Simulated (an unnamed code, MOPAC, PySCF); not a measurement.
Complex: H2O (SMILES O) (first 3 atoms) with C2H4 (SMILES C=C); geometry from B3LYP-D3(BJ)/def2-TZVP, rigid monomers moved along the line of their centres of mass till H3···C5 is 2.24 Å.
(charge 0, multiplicity 1):
```xyz
9

O      0.1368     0.0734    -0.5066
H     -0.6768     0.5221    -0.7576
H      0.1165     0.0402     0.4589
C     -0.3081    -0.5772     2.5674
C      0.3202     0.5902     2.6176
H     -1.3876    -0.6460     2.6292
H      0.2316    -1.5110     2.4663
H      1.3998     0.6594     2.5597
H     -0.2199     1.5235     2.7223
```

Interaction energies are E(AB) − E(A) − E(B) at the monomers' geometry in the complex; basis-set methods are counterpoise corrected. Rows marked so take none.

Rows in 6-31G* carry no dispersion term and start afresh at each structure (6-31G* with six Cartesian d functions). MP2/6-31G* freezes PySCF's default core. The state that AM1 reach isn't checked.

Programs: unnamed code (Gaussian basis) for Hartree–Fock, density functionals and correlated methods; MOPAC for AM1 (differences of heats of formation); PySCF for 6-31G* rows, the dispersion terms. Values without a source in brackets are computed.

Question: What is the computed interaction energy (r2SCAN-D4/def2-TZVPPD)?

Answer: -105 meV

Question: Predict the interaction energy from MP2/6-31G* (no counterpoise).

Answer: -99 meV

Question: Give the interaction energy at the level AM1.

Answer: 2 meV

The unnamed code is a first-principles code.
